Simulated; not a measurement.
H₂, charge +1, doublet, at the geometry of the source list (a state made from the parent by changing its charge; the spin is typed, not shown lowest).

The program was given this input:
Input:
```yaml
crystal:
  periodic: [false, false, false]
  atoms:
    - {symbol: H, position_ang: [0.00000000, 0.00000000, 0.36858300]}
    - {symbol: H, position_ang: [0.00000000, 0.00000000, -0.36858300]}
basis:
  gaussian:
    orbitals: def2-SVP
total_charge: 1
magnetization: {spin_polarized: true, initial_magnetization: 1}
correlation: {method: mp2}
```

Question: What does this run give for the total energy, SCF-reference <S^2>, number of basis functions?

Answer: 
```
Property                        Value
-------------------------  ----------
total energy               -0.5646 Eh
SCF-reference <S^2>             0.750
number of basis functions          10
```
